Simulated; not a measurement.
**IrPd3: from a trial structure to a relaxed crystal**

Computed with DFT PBE, scalar-relativistic, plane waves, PAW. Cutoff 420 eV, Γ-centred k mesh, Gaussian smearing, no spin polarisation in the final step.

The start puts IrPd3 on the A15 structure type (Pm-3n, No. 223), with Ir in place of Si, Pd in place of Cr, at a guessed volume.

```xyz
8
Lattice="4.9745 0.0000 0.0000 0.0000 4.9745 0.0000 0.0000 0.0000 4.9745" Properties=species:S:1:pos:R:3 pbc="T T T"
Pd    0.0000    2.4873    1.2436
Pd    0.0000    2.4873    3.7309
Pd    1.2436    0.0000    2.4873
Pd    3.7309    0.0000    2.4873
Pd    2.4873    3.7309    0.0000
Pd    2.4873    1.2436    0.0000
Ir    0.0000    0.0000    0.0000
Ir    2.4873    2.4873    2.4873
```

Cell and atoms relax at zero pressure; the relaxation can't lower the symmetry of the start.

Energies over the elements count from the elements' standard structures at the same level, with no empirical corrections.

Q: What does it relax into?

A: It keeps Pm-3n (No. 223). The result has the A15 structure. Conventional cell: a = 4.983 Å. Around Pd lie 2 Pd at 2.49 Å, 4 Ir at 2.79 Å and 8 Pd at 3.05 Å; Ir is coordinated by 12 Pd at 2.79 Å.

Space group Pm-3n (No. 223). a = 4.983 Å, b = 4.983 Å, c = 4.983 Å, α = 90.00°, β = 90.00°, γ = 90.00°
```json
{"atom": "Pd", "site": "6c", "symmetry": "-4m.2", "x": "0.0000", "y": "0.5000", "z": "0.2500"}
{"atom": "Ir", "site": "2a", "symmetry": "m-3.", "x": "0.0000", "y": "0.0000", "z": "0.0000"}
```

Q: What are its volume, energy, density and gap?

A: The volume per atom is 15.47 Å³, the density is 13.73 g/cm³ and the energy over the elements is 0.31 eV/atom. The gap on the 8×8×8 mesh is 0 eV (a metal).

The final run used a 8×8×8 mesh on its 8-atom cell and 0.10 eV smearing. For metals, differences of a few meV/atom aren't resolved. Spin–orbit coupling is left out. A later test with randomly moved atoms came back to it.

Cost: 4 runs of about 14 core-minutes in all, on Arm Neoverse V1 (shared hosts).